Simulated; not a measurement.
**CH2S+ (doublet): geometry and frequencies at several levels**

The task, for CH2S+ (doublet): geometry and frequencies at several levels. Charge +1. Spin multiplicity 2.

Computed with an electronic-structure code (the levels named in each step, unless a step's input says otherwise).

## 1. The structure to begin with

Bond lengths: C1–S2 1.580 Å, C1–H3 1.092 Å, C1–H4 1.092 Å. Angles: S2–C1–H3 123.4°, S2–C1–H4 123.4°, H3–C1–H4 113.2°.

Structure file:

```xyz
4

C    -1.0375    0.1249    0.2444
S     0.4904   -0.0590   -0.1156
H    -1.6423    0.9610   -0.1114
H    -1.5945   -0.5714    0.8743
```

## 2. A rough first relaxation, PBE-D4/def2-SVP

This run stands in another session on the same molecule. It ended at:

```xyz
4

C    -1.0499    0.1264    0.2474
S     0.4977   -0.0600   -0.1174
H    -1.6409    0.9959   -0.1346
H    -1.5908   -0.6068    0.8963
```

## 3. Relaxation, HF/STO-3G

input.yaml

```yaml
crystal:
  periodic: [false, false, false]
  atoms:
    - { symbol: C, position_ang: [-1.04991232, 0.12639316, 0.24743718] }
    - { symbol: S, position_ang: [0.49769884, -0.05999122, -0.11744957] }
    - { symbol: H, position_ang: [-1.64087081, 0.99586083, -0.13458761] }
    - { symbol: H, position_ang: [-1.59082571, -0.60679277, 0.89628] }
magnetization:
  spin_polarized: true
  initial_magnetization: 1
total_charge: 1
basis:
  gaussian: { orbitals: STO-3G }
hamiltonian:
  xc: hf
relax:
  f_tol: 0.002
  max_steps: 150
```

The run is started by

```console
dft run input.yaml --threads 2 --pin off --max-ram 5120MiB --backend cpu --events-out ev --progress --plain --runs-dir out
```

The log of the run, shortened:

```text
Warning: RAYON_NUM_THREADS=2 ignored (pool sized by the plan → 2); use --threads N
[...]
Functional definition: HF
[...]
209 factors; integrals over basis functions are off by at most 7.5e-6 eV
[...]
mean field -11741.19975981 eV, -431.4811327021 hartree, gradient 6.0e-6 eV, S^2 1.206541; 1 other end points of the search recorded, 0 dependent functions left out
[...]
reference -11741.19975981 eV, -431.4811327021 hartree; 12, 11 occupied and 4, 5 virtual orbitals, 209 factors
relax step   1: F+E_penalty+E_count = -11741.19975981 eV  Δ(F+E_penalty+E_count) = +0.000e0 eV  max|allowed force component| = 3.805e0 eV/Å  Δτ_max = 0.0000 Å  (75 SCF iters, accepted)
[...]
relax step   6: F+E_penalty+E_count = -11741.32803251 eV  Δ(F+E_penalty+E_count) = -9.200e-6 eV  max|allowed force component| = 5.947e-3 eV/Å  Δτ_max = 0.0006 Å  (28 SCF iters, accepted)
[...]
relax step   7: F+E_penalty+E_count = -11741.32803311 eV  Δ(F+E_penalty+E_count) = -6.074e-7 eV  max|allowed force component| = 8.286e-5 eV/Å  Δτ_max = 0.0001 Å  (28 SCF iters, accepted)
209 factors; integrals over basis functions are off by at most 6.8e-6 eV
[...]
mean field -11741.32803311 eV, -431.4858466590 hartree, gradient 3.4e-5 eV, S^2 1.348537; 4 other end points of the search recorded, 0 dependent functions left out
[...]
reference -11741.32803311 eV, -431.4858466590 hartree; 12, 11 occupied and 4, 5 virtual orbitals, 209 factors
Total energy: -11741.32803311 eV, -431.4858466590 hartree
Atom 0 at    -1.086400     0.130807     0.256070 Å, force    -0.000083     0.000018     0.000032 eV/Å
Atom 1 at     0.535222    -0.064815    -0.126771 Å, force    -0.000006    -0.000001    -0.000002 eV/Å
Atom 2 at    -1.641221     0.990718    -0.130803 Å, force     0.000046    -0.000064     0.000021 eV/Å
Atom 3 at    -1.591511    -0.601239     0.893184 Å, force     0.000043     0.000047    -0.000051 eV/Å
Dipole moment:    -0.126586     0.015271     0.029886 e Å
```

Wall time 3.9 s (2 threads of Intel Xeon at 2.50GHz (Skylake/Cascade Lake), shared host); peak memory 0.096 GiB.

Step by step:

```
step  energy from step 1 (eV)  largest force component (eV/Å)
   1                   0.0000                          3.8054
   2                  -0.0956                          1.6365
   3                  -0.1024                          0.6337
   4                  -0.1278                          0.1984
   5                  -0.1283                          0.0159
   6                  -0.1283                          0.0059
   7                  -0.1283                          0.0001
```

Step 1 is the start.

Before: Bond lengths: C1–S2 1.601 Å, C1–H3 1.119 Å, C1–H4 1.119 Å. Angles: S2–C1–H3 121.6°, S2–C1–H4 121.6°, H3–C1–H4 116.9°.

After: Bond lengths: C1–S2 1.678 Å, C1–H3 1.094 Å, C1–H4 1.094 Å. Angles: S2–C1–H3 120.1°, S2–C1–H4 120.1°, H3–C1–H4 119.8°.

## 4. Frequencies, HF/STO-3G

input.yaml

```yaml
crystal:
  periodic: [false, false, false]
  atoms:
    - { symbol: C, position_ang: [-1.08639952, 0.13080658, 0.25606999] }
    - { symbol: S, position_ang: [0.53522165, -0.06481509, -0.12677098] }
    - { symbol: H, position_ang: [-1.64122148, 0.99071794, -0.13080332] }
    - { symbol: H, position_ang: [-1.59151066, -0.60123943, 0.89318431] }
magnetization:
  spin_polarized: true
  initial_magnetization: 1
total_charge: 1
basis:
  gaussian: { orbitals: STO-3G }
hamiltonian:
  xc: hf
phonons: {}
```

The run is started by

```console
dft run input.yaml --threads 2 --pin off --max-ram 5120MiB --backend cpu --events-out ev --progress --plain --runs-dir out
```

The log of the run, shortened:

```text
Warning: RAYON_NUM_THREADS=2 ignored (pool sized by the plan → 2); use --threads N
[...]
Functional definition: HF
[...]
208 factors; integrals over basis functions are off by at most 9.9e-6 eV
[...]
mean field -11741.32803071 eV, -431.4858465707 hartree, gradient 7.6e-5 eV, S^2 1.348534; 3 other end points of the search recorded, 0 dependent functions left out
[...]
reference -11741.32803071 eV, -431.4858465707 hartree; 12, 11 occupied and 4, 5 virtual orbitals, 208 factors
[...]
208 factors; integrals over basis functions are off by at most 9.9e-6 eV
mean field -11741.32788805 eV, -431.4858413281 hartree, gradient 1.6e-6 eV, S^2 1.345837; 0 other end points of the search recorded, 0 dependent functions left out
[...]
reference -11741.32788805 eV, -431.4858413281 hartree; 12, 11 occupied and 4, 5 virtual orbitals, 208 factors
[...]
208 factors; integrals over basis functions are off by at most 9.8e-6 eV
[...]
reference -11741.32800362 eV, -431.4858455752 hartree; 12, 11 occupied and 4, 5 virtual orbitals, 208 factors
[...]
208 factors; integrals over basis functions are off by at most 9.9e-6 eV
[...]
mean field -11741.32800327 eV, -431.4858455624 hartree, gradient 1.5e-6 eV, S^2 1.348350; 0 other end points of the search recorded, 0 dependent functions left out
[...]
reference -11741.32800327 eV, -431.4858455624 hartree; 12, 11 occupied and 4, 5 virtual orbitals, 208 factors
Total energy: -11741.32803071 eV, -431.4858465707 hartree
Atom 0 at    -1.086400     0.130807     0.256070 Å, force    -0.000076     0.000009     0.000018 eV/Å
Atom 1 at     0.535222    -0.064815    -0.126771 Å, force    -0.000021     0.000003     0.000005 eV/Å
Atom 2 at    -1.641221     0.990718    -0.130803 Å, force     0.000050    -0.000064     0.000026 eV/Å
Atom 3 at    -1.591511    -0.601239     0.893184 Å, force     0.000046     0.000053    -0.000049 eV/Å
Dipole moment:    -0.126588     0.015271     0.029886 e Å
Vibrations: 794.72 958.08 984.49 1564.93 3537.10 3721.16 cm⁻¹, zero-point energy 0.716659 eV
```

Wall time 2.3 s (2 threads of Intel Xeon at 2.50GHz (Skylake/Cascade Lake), shared host); peak memory 0.078 GiB.

Harmonic frequencies (cm⁻¹; negative: imaginary): 795, 958, 984, 1565, 3537, 3721.

## 5. Relaxation, HF/6-31G*

input.yaml

```yaml
crystal:
  periodic: [false, false, false]
  atoms:
    - { symbol: C, position_ang: [-1.04991232, 0.12639316, 0.24743718] }
    - { symbol: S, position_ang: [0.49769884, -0.05999122, -0.11744957] }
    - { symbol: H, position_ang: [-1.64087081, 0.99586083, -0.13458761] }
    - { symbol: H, position_ang: [-1.59082571, -0.60679277, 0.89628] }
magnetization:
  spin_polarized: true
  initial_magnetization: 1
total_charge: 1
basis:
  gaussian: { orbitals: "6-31G*" }
hamiltonian:
  xc: hf
relax:
  f_tol: 0.002
  max_steps: 150
```

The run is started by

```console
dft run input.yaml --threads 2 --pin off --max-ram 5120MiB --backend cpu --events-out ev --progress --plain --runs-dir out
```

The log of the run, shortened:

```text
Warning: RAYON_NUM_THREADS=2 ignored (pool sized by the plan → 2); use --threads N
[...]
Functional definition: HF
[...]
403 factors; integrals over basis functions are off by at most 4.7e-4 eV
[...]
mean field -11869.81798963 eV, -436.2077654674 hartree, gradient 2.7e-5 eV, S^2 0.976773; 0 other end points of the search recorded, 0 dependent functions left out
[...]
reference -11869.81798963 eV, -436.2077654674 hartree; 12, 11 occupied and 26, 27 virtual orbitals, 403 factors
relax step   1: F+E_penalty+E_count = -11869.81798963 eV  Δ(F+E_penalty+E_count) = +0.000e0 eV  max|allowed force component| = 1.782e0 eV/Å  Δτ_max = 0.0000 Å  (109 SCF iters, accepted)
[...]
relax step   6: F+E_penalty+E_count = -11869.87234036 eV  Δ(F+E_penalty+E_count) = +6.248e-5 eV  max|allowed force component| = 8.986e-2 eV/Å  Δτ_max = 0.0026 Å  (50 SCF iters, rejected (line search))
[...]
relax step   7: F+E_penalty+E_count = -11869.87244674 eV  Δ(F+E_penalty+E_count) = -4.391e-5 eV  max|allowed force component| = 2.715e-4 eV/Å  Δτ_max = 0.0010 Å  (52 SCF iters, accepted)
403 factors; integrals over basis functions are off by at most 4.2e-4 eV
[...]
mean field -11869.87244674 eV, -436.2097667293 hartree, gradient 1.3e-5 eV, S^2 0.992395; 1 other end points of the search recorded, 0 dependent functions left out
[...]
reference -11869.87244674 eV, -436.2097667293 hartree; 12, 11 occupied and 26, 27 virtual orbitals, 403 factors
Total energy: -11869.87244674 eV, -436.2097667293 hartree
Atom 0 at    -1.070943     0.128973     0.252468 Å, force     0.000189    -0.000004    -0.000016 eV/Å
Atom 1 at     0.487086    -0.059359    -0.115952 Å, force     0.000272    -0.000038    -0.000072 eV/Å
Atom 2 at    -1.624490     0.976340    -0.126328 Å, force    -0.000232     0.000083     0.000003 eV/Å
Atom 3 at    -1.575563    -0.590483     0.881492 Å, force    -0.000228    -0.000042     0.000084 eV/Å
Dipole moment:    -0.340194     0.041122     0.080446 e Å
```

It took 6.8 s on 2 threads of Intel Xeon at 2.50GHz (Skylake/Cascade Lake), shared host; peak memory 0.1 GiB.

Step by step:

| step | energy from step 1 (eV) | largest force component (eV/Å) |
| --- | --- | --- |
| 1 | 0.0000 | 1.7822 |
| 2 | -0.0503 | 0.6470 |
| 3 | 0.0397 | 1.1325 |
| 4 | -0.0532 | 0.1754 |
| 5 | -0.0544 | 0.0682 |
| 6 | -0.0544 | 0.0899 |
| 7 | -0.0545 | 0.0003 |

Step 1 is the start. Steps 3, 6 were tried and not accepted.

Before: Bond lengths: C1–S2 1.601 Å, C1–H3 1.119 Å, C1–H4 1.119 Å. Angles: S2–C1–H3 121.6°, S2–C1–H4 121.6°, H3–C1–H4 116.9°.

After: Bond lengths: C1–S2 1.612 Å, C1–H3 1.081 Å, C1–H4 1.081 Å. Angles: S2–C1–H3 120.4°, S2–C1–H4 120.4°, H3–C1–H4 119.1°.

## 6. Frequencies, HF/6-31G*

input.yaml

```yaml
crystal:
  periodic: [false, false, false]
  atoms:
    - { symbol: C, position_ang: [-1.07094306, 0.12897256, 0.25246809] }
    - { symbol: S, position_ang: [0.48708629, -0.05935943, -0.11595215] }
    - { symbol: H, position_ang: [-1.6244898, 0.97633971, -0.12632803] }
    - { symbol: H, position_ang: [-1.57556343, -0.59048284, 0.88149209] }
magnetization:
  spin_polarized: true
  initial_magnetization: 1
total_charge: 1
basis:
  gaussian: { orbitals: "6-31G*" }
hamiltonian:
  xc: hf
phonons: {}
```

The run is started by

```console
dft run input.yaml --threads 2 --pin off --max-ram 5120MiB --backend cpu --events-out ev --progress --plain --runs-dir out
```

The log of the run, shortened:

```text
Warning: RAYON_NUM_THREADS=2 ignored (pool sized by the plan → 2); use --threads N
[...]
Functional definition: HF
[...]
403 factors; integrals over basis functions are off by at most 4.3e-4 eV
[...]
mean field -11869.87244680 eV, -436.2097667313 hartree, gradient 1.0e-5 eV, S^2 0.992395; 0 other end points of the search recorded, 0 dependent functions left out
[...]
reference -11869.87244680 eV, -436.2097667313 hartree; 12, 11 occupied and 26, 27 virtual orbitals, 403 factors
[...]
403 factors; integrals over basis functions are off by at most 4.3e-4 eV
mean field -11869.87230637 eV, -436.2097615706 hartree, gradient 2.2e-6 eV, S^2 0.990386; 0 other end points of the search recorded, 0 dependent functions left out
[...]
reference -11869.87230637 eV, -436.2097615706 hartree; 12, 11 occupied and 26, 27 virtual orbitals, 403 factors
[...]
403 factors; integrals over basis functions are off by at most 4.3e-4 eV
[...]
reference -11869.87242113 eV, -436.2097657879 hartree; 12, 11 occupied and 26, 27 virtual orbitals, 403 factors
[...]
403 factors; integrals over basis functions are off by at most 4.3e-4 eV
mean field -11869.87242185 eV, -436.2097658146 hartree, gradient 2.5e-6 eV, S^2 0.992343; 0 other end points of the search recorded, 0 dependent functions left out
[...]
reference -11869.87242185 eV, -436.2097658146 hartree; 12, 11 occupied and 26, 27 virtual orbitals, 403 factors
Total energy: -11869.87244680 eV, -436.2097667313 hartree
Atom 0 at    -1.070943     0.128973     0.252468 Å, force     0.000179    -0.000022    -0.000042 eV/Å
Atom 1 at     0.487086    -0.059359    -0.115952 Å, force     0.000275    -0.000033    -0.000065 eV/Å
Atom 2 at    -1.624490     0.976340    -0.126328 Å, force    -0.000228     0.000089     0.000014 eV/Å
Atom 3 at    -1.575563    -0.590483     0.881492 Å, force    -0.000225    -0.000035     0.000094 eV/Å
Dipole moment:    -0.340195     0.041122     0.080445 e Å
Vibrations: 929.64 1046.69 1077.25 1547.51 3279.45 3402.35 cm⁻¹, zero-point energy 0.699450 eV
```

Wall time 5.5 s (2 threads of Intel Xeon at 2.50GHz (Skylake/Cascade Lake), shared host); peak memory 0.09 GiB.

Harmonic frequencies (cm⁻¹; negative: imaginary): 930, 1047, 1077, 1548, 3279, 3402.

## 7. Relaxation, LDA/def2-SVP

input.yaml

```yaml
crystal:
  periodic: [false, false, false]
  atoms:
    - { symbol: C, position_ang: [-1.04991232, 0.12639316, 0.24743718] }
    - { symbol: S, position_ang: [0.49769884, -0.05999122, -0.11744957] }
    - { symbol: H, position_ang: [-1.64087081, 0.99586083, -0.13458761] }
    - { symbol: H, position_ang: [-1.59082571, -0.60679277, 0.89628] }
magnetization:
  spin_polarized: true
  initial_magnetization: 1
total_charge: 1
basis:
  gaussian: { orbitals: def2-SVP }
hamiltonian:
  xc: lda
relax:
  f_tol: 0.002
  max_steps: 150
```

The run is started by

```console
dft run input.yaml --threads 2 --pin off --max-ram 5120MiB --backend cpu --events-out ev --progress --plain --runs-dir out
```

The log of the run, shortened:

```text
Warning: RAYON_NUM_THREADS=2 ignored (pool sized by the plan → 2); use --threads N
[...]
Functional definition: SPW92
[...]
479 factors; their error is unknown
[...]
mean field -11842.62413473 eV, -435.2084097325 hartree, gradient 4.2e-5 eV, S^2 0.754781; 0 other end points of the search recorded, 0 dependent functions left out
[...]
reference -11842.62415164 eV, -435.2084103540 hartree; 12, 11 occupied and 30, 31 virtual orbitals, 479 factors
relax step   1: F+E_penalty+E_count = -11842.62413473 eV  Δ(F+E_penalty+E_count) = +0.000e0 eV  max|allowed force component| = 8.314e-1 eV/Å  Δτ_max = 0.0000 Å  (27 SCF iters, accepted)
[...]
relax step   5: F+E_penalty+E_count = -11842.63109448 eV  Δ(F+E_penalty+E_count) = -3.711e-4 eV  max|allowed force component| = 2.193e-3 eV/Å  Δτ_max = 0.0050 Å  (24 SCF iters, accepted)
[...]
relax step   6: F+E_penalty+E_count = -11842.63109460 eV  Δ(F+E_penalty+E_count) = -1.189e-7 eV  max|allowed force component| = 8.277e-4 eV/Å  Δτ_max = 0.0001 Å  (19 SCF iters, accepted)
479 factors; their error is unknown
[...]
mean field -11842.63109460 eV, -435.2086655028 hartree, gradient 1.8e-5 eV, S^2 0.754419; 1 other end points of the search recorded, 0 dependent functions left out
[...]
reference -11842.63111149 eV, -435.2086661235 hartree; 12, 11 occupied and 30, 31 virtual orbitals, 479 factors
Total energy: -11842.63111149 eV, -435.2086661235 hartree
Atom 0 at    -1.041471     0.125355     0.245413 Å, force     0.000672    -0.000052    -0.000113 eV/Å
Atom 1 at     0.489839    -0.058885    -0.115348 Å, force    -0.000828     0.000092     0.000183 eV/Å
Atom 2 at    -1.641212     0.997438    -0.135663 Å, force     0.000084    -0.000231     0.000101 eV/Å
Atom 3 at    -1.591066    -0.608438     0.897278 Å, force     0.000071     0.000191    -0.000170 eV/Å
Dipole moment:    -0.388697     0.046767     0.091576 e Å
```

Run time: 6.2 s. Hardware: 2 threads of Intel Xeon at 2.50GHz (Skylake/Cascade Lake), shared host; peak memory 0.11 GiB.

Step by step:

```csv
step,energy from step 1 (eV),largest force component (eV/Å)
1,0.0000,0.8314
2,-0.0051,0.4352
3,-0.0040,0.1833
4,-0.0066,0.0627
5,-0.0070,0.0022
6,-0.0070,0.0008
```

Step 1 is the start. Step 3 was tried and not accepted.

Before: Bond lengths: C1–S2 1.601 Å, C1–H3 1.119 Å, C1–H4 1.119 Å. Angles: S2–C1–H3 121.6°, S2–C1–H4 121.6°, H3–C1–H4 116.9°.

After: Bond lengths: C1–S2 1.584 Å, C1–H3 1.125 Å, C1–H4 1.125 Å. Angles: S2–C1–H3 121.9°, S2–C1–H4 121.9°, H3–C1–H4 116.2°.

## 8. Frequencies, LDA/def2-SVP

input.yaml

```yaml
crystal:
  periodic: [false, false, false]
  atoms:
    - { symbol: C, position_ang: [-1.04147119, 0.12535512, 0.24541347] }
    - { symbol: S, position_ang: [0.48983878, -0.05888525, -0.11534839] }
    - { symbol: H, position_ang: [-1.64121176, 0.99743835, -0.13566289] }
    - { symbol: H, position_ang: [-1.59106583, -0.60843821, 0.89727781] }
magnetization:
  spin_polarized: true
  initial_magnetization: 1
total_charge: 1
basis:
  gaussian: { orbitals: def2-SVP }
hamiltonian:
  xc: lda
phonons: {}
```

The run is started by

```console
dft run input.yaml --threads 2 --pin off --max-ram 5120MiB --backend cpu --events-out ev --progress --plain --runs-dir out
```

The log of the run, shortened:

```text
Warning: RAYON_NUM_THREADS=2 ignored (pool sized by the plan → 2); use --threads N
[...]
Functional definition: SPW92
[...]
479 factors; their error is unknown
[...]
mean field -11842.63109460 eV, -435.2086655028 hartree, gradient 4.5e-5 eV, S^2 0.754419; 0 other end points of the search recorded, 0 dependent functions left out
[...]
reference -11842.63111149 eV, -435.2086661235 hartree; 12, 11 occupied and 30, 31 virtual orbitals, 479 factors
[...]
479 factors; their error is unknown
mean field -11842.63105672 eV, -435.2086641108 hartree, gradient 2.6e-6 eV, S^2 0.754433; 0 other end points of the search recorded, 0 dependent functions left out
[...]
reference -11842.63107361 eV, -435.2086647315 hartree; 12, 11 occupied and 30, 31 virtual orbitals, 479 factors
[...]
479 factors; their error is unknown
[...]
reference -11842.63109632 eV, -435.2086655661 hartree; 12, 11 occupied and 30, 31 virtual orbitals, 479 factors
[...]
479 factors; their error is unknown
mean field -11842.63107883 eV, -435.2086649234 hartree, gradient 1.8e-6 eV, S^2 0.754419; 0 other end points of the search recorded, 0 dependent functions left out
[...]
reference -11842.63109572 eV, -435.2086655441 hartree; 12, 11 occupied and 30, 31 virtual orbitals, 479 factors
Total energy: -11842.63111149 eV, -435.2086661235 hartree
Atom 0 at    -1.041471     0.125355     0.245413 Å, force     0.000669    -0.000051    -0.000112 eV/Å
Atom 1 at     0.489839    -0.058885    -0.115348 Å, force    -0.000823     0.000091     0.000181 eV/Å
Atom 2 at    -1.641212     0.997438    -0.135663 Å, force     0.000084    -0.000230     0.000100 eV/Å
Atom 3 at    -1.591066    -0.608438     0.897278 Å, force     0.000071     0.000190    -0.000170 eV/Å
Dipole moment:    -0.388699     0.046768     0.091577 e Å
Vibrations: 701.31 911.51 1093.07 1246.47 2894.66 2988.47 cm⁻¹, zero-point energy 0.609723 eV
```

It took 7.6 s on 2 threads of Intel Xeon at 2.50GHz (Skylake/Cascade Lake), shared host; peak memory 0.1 GiB.

Harmonic frequencies (cm⁻¹; negative: imaginary): 701, 912, 1093, 1246, 2895, 2988.

## 9. Relaxation, PBE-D4/def2-SVP

input.yaml

```yaml
crystal:
  periodic: [false, false, false]
  atoms:
    - { symbol: C, position_ang: [-1.04991232, 0.12639316, 0.24743718] }
    - { symbol: S, position_ang: [0.49769884, -0.05999122, -0.11744957] }
    - { symbol: H, position_ang: [-1.64087081, 0.99586083, -0.13458761] }
    - { symbol: H, position_ang: [-1.59082571, -0.60679277, 0.89628] }
magnetization:
  spin_polarized: true
  initial_magnetization: 1
total_charge: 1
basis:
  gaussian: { orbitals: def2-SVP }
hamiltonian:
  xc: pbe
  dispersion: d4
relax:
  f_tol: 0.002
  max_steps: 150
```

The run is started by

```console
dft run input.yaml --threads 2 --pin off --max-ram 5120MiB --backend cpu --events-out ev --progress --plain --runs-dir out
```

The log of the run, shortened:

```text
Warning: RAYON_NUM_THREADS=2 ignored (pool sized by the plan → 2); use --threads N
[...]
Functional definition: PBE
[...]
479 factors; their error is unknown
[...]
mean field -11884.33557197 eV, -436.7412767778 hartree, gradient 4.1e-5 eV, S^2 0.758039; 0 other end points of the search recorded, 0 dependent functions left out
[...]
reference -11884.33559042 eV, -436.7412774560 hartree; 12, 11 occupied and 30, 31 virtual orbitals, 479 factors
relax step   1: F+E_penalty+E_count = -11884.36931237 eV  Δ(F+E_penalty+E_count) = +0.000e0 eV  max|allowed force component| = 2.097e-2 eV/Å  Δτ_max = 0.0000 Å  (28 SCF iters, accepted)
[...]
relax step   5: F+E_penalty+E_count = -11884.36933185 eV  Δ(F+E_penalty+E_count) = -2.691e-6 eV  max|allowed force component| = 2.187e-3 eV/Å  Δτ_max = 0.0003 Å  (21 SCF iters, accepted)
[...]
relax step   6: F+E_penalty+E_count = -11884.36933230 eV  Δ(F+E_penalty+E_count) = -4.491e-7 eV  max|allowed force component| = 2.768e-5 eV/Å  Δτ_max = 0.0002 Å  (19 SCF iters, accepted)
479 factors; their error is unknown
mean field -11884.33559120 eV, -436.7412774847 hartree, gradient 2.4e-5 eV, S^2 0.758027; 1 other end points of the search recorded, 0 dependent functions left out
[...]
reference -11884.33560965 eV, -436.7412781628 hartree; 12, 11 occupied and 30, 31 virtual orbitals, 479 factors
Total energy: -11884.36935075 eV, -436.7425181254 hartree
Atom 0 at    -1.050498     0.126455     0.247562 Å, force    -0.000020     0.000005     0.000008 eV/Å
Atom 1 at     0.496745    -0.059882    -0.117234 Å, force     0.000003    -0.000001    -0.000001 eV/Å
Atom 2 at    -1.640123     0.996488    -0.135216 Å, force     0.000010    -0.000028     0.000013 eV/Å
Atom 3 at    -1.590034    -0.607591     0.896568 Å, force     0.000008     0.000024    -0.000020 eV/Å
Dipole moment:    -0.374138     0.045058     0.088212 e Å
```

Run time: 7.4 s. Hardware: 2 threads of Intel Xeon at 2.50GHz (Skylake/Cascade Lake), shared host; peak memory 0.12 GiB.

Step by step:

| step | E - E(step 1) (eV) | largest force component (eV/Å) |
| --- | --- | --- |
| 1 | 0.0000 | 0.0210 |
| 2 | 0.0000 | 0.0088 |
| 3 | 0.0000 | 0.0091 |
| 4 | 0.0000 | 0.0227 |
| 5 | 0.0000 | 0.0022 |
| 6 | 0.0000 | 0.0000 |

Step 1 is the start. Step 4 was tried and not accepted.

Before: Bond lengths: C1–S2 1.601 Å, C1–H3 1.119 Å, C1–H4 1.119 Å. Angles: S2–C1–H3 121.6°, S2–C1–H4 121.6°, H3–C1–H4 116.9°.

After: Bond lengths: C1–S2 1.601 Å, C1–H3 1.119 Å, C1–H4 1.119 Å. Angles: S2–C1–H3 121.5°, S2–C1–H4 121.5°, H3–C1–H4 117.0°.

(Part 1 of 2 ends here.)
